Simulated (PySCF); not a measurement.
Isomers of C3H9N. Isolated molecules, 0 K electronic values unless said otherwise. One relaxed conformer stands for each flexible species; it need not be the lowest. Strings in code marks are SMILES.

The vertical ionisation energy (Delta-SCF) from two functionals at the same geometries (B3LYP-D3(BJ)/def2-TZVP), both in PySCF: PBE-D3(BJ)/def2-TZVP and B3LYP-D3(BJ)/def2-TZVP. B3LYP has the VWN-RPA correlation part, as in Gaussian. Delta-SCF ions had no search for a lower state. 

| species | PBE-D3(BJ)/def2-TZVP (eV) | B3LYP-D3(BJ)/def2-TZVP (eV) |
|---|---|---|
| `CN(C)C` | 8.19 | 8.34 |
| `CCNC` (C–C–N–C torsion 64°) | 8.39 | 8.56 |
| `CCCN` (C–C–C–N torsion -63°, C–C–N–H torsion 62°) | 8.99 | 9.21 |
| `C(N)(C)C` (C–C–N–H torsion 62°) | 9.05 | 9.25 |

Over these rows, drawn at random from the members with no instability flagged (it was tested for open shells, ions and some series alone), PBE minus B3LYP-D3(BJ): mean -0.18 eV, from -0.22 eV to -0.14 eV.
